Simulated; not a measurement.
In DFT-r²SCAN with PAW potentials, SiO2 in the orthorhombic phase (Pbcn; Si on 4c, O on 8d) relaxes to a = 4.071 Å, b = 5.030 Å, c = 4.483 Å. Si has 6 nearest neighbours from 1.76 Å (octahedral); O has 3 nearest neighbours from 1.76 Å (trigonal planar). Its formation energy from the elements is -2.79 eV/atom, with no fitted shifts.

The Kohn–Sham gap is 6.77 eV (direct). The valence maximum lies at Γ and the conduction minimum at Γ. HSE06 on the same cell gives 7.87 eV. Electrons at the band edge weigh 0.39, 0.43, 0.43 mₑ (principal values). The hole mass is 0.40, 3.9, 4.9 mₑ (principal values).

An equation-of-state fit gives a bulk modulus of 327 GPa. The elastic constants imply a Debye temperature near 1230 K. Born charges are Si +3.96, O -1.98 e. Without the LO–TO term the highest mode at Γ lies at 934 cm⁻¹. Bader charges are Si +3.35, O -1.67 e.

Measured, for comparison: V (Å³/atom) 7.57 [room temperature; 300 K; as given in Stixrude, Lithgow-Bertelloni (2024), HeFESTo parameters 010123, as shipped in burnman 2.1.0] against 7.65. The calculation is for a static lattice.

The workflow started from a Materials Project entry (that database holds measured and hypothetical structures alike); the Crystallography Open Database copy checked does not list it. It is not the phase usual at ambient conditions (space group No. 92, 152, 154). The cell was relaxed with r²SCAN under the symmetry of its start; its stability against distortions is not shown here. The references are the lowest solids computed at this level, not always the standard phases (solids in place of the gases).

Potentials: the earlier of the program's two PAW sets. The files were generated under PBE; for other functionals the program regenerates the frozen cores, and for LDA and PBEsol the local potential too.
